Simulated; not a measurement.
Two structures of CH$_{2}$F$_{3}$, doublet, reached by relaxing down either side of one saddle point (PBE0-D4/def2-TZVP). Energies are electronic, without zero-point energy. Program: an electronic-structure code. Basis: def2-TZVPP and def2-QZVPP. Cores are frozen in the correlated methods; orbitals are unrestricted. Extrapolation: Hartree–Fock as exp(−7.88 √X), correlation as X^−2.97. First:

```
6
angstrom
F 0.4945 0.7471 -0.5415
C 0.4526 0.5461 0.7782
F -1.5003 -1.0809 -1.1813
F 1.6669 0.4670 1.2751
H -0.8889 -0.4260 -1.4069
H -0.2247 -0.2533 1.0766
```

Second:

```
6
angstrom
F 0.3155 0.7629 -1.3018
C 0.4083 0.4783 1.2124
F -1.2518 -1.0217 -0.3295
F 1.6546 0.3522 1.2718
H -0.3551 0.1077 -1.2748
H -0.7713 -0.6795 0.4221
```

Problem. Which bonds change from the first to the second?

Solution. CHF₂ ([F][CH][F]) + HF → CF + HF + HF; bonds formed: F1–H5, F3–H6; bonds broken: F1–C2, C2–H6, F3–H5.

Problem. Give the saddle point's structure and its height above each. (To be estimated.)

Solution. Computed: 60.97 kcal/mol above the first and 14.65 kcal/mol above the second (CCSD(T) at an estimated basis limit (MP2 extrapolated from triple and quadruple zeta, plus CCSD(T) − MP2 in triple zeta)).
| atom | x (Å) | y (Å) | z (Å) |
| --- | --- | --- | --- |
| F1 | 0.3168 | 0.7218 | -0.9626 |
| C2 | 0.2937 | 0.4698 | 0.8710 |
| F3 | -1.1335 | -0.9481 | -0.4504 |
| F4 | 1.5246 | 0.2832 | 1.1050 |
| H5 | -0.3936 | -0.0303 | -1.0205 |
| H6 | -0.6080 | -0.4965 | 0.4576 |

The search had been set up for a halogen abstraction (forming F1–H5, breaking F1–C2); from that guess it ended on this step instead.

No T1 diagnostic of these runs exceeds 0.018. ⟨S²⟩ of the unrestricted Hartree–Fock references: 0.76 (a pure state has 0.75).

Labels in which every atom is bracketed show which atoms are joined, not bond orders.

For scale, one of the runs: CCSD(T)/def2-TZVPP, 152 basis functions, launched by `dft run in.yaml --threads 4 --pin off --events-out ev --progress --plain --max-ram 9574MiB`. Hardware: 4 CPU threads of an Arm Neoverse V1, shared host. Wall time 100 s; peak host memory 3 GiB.
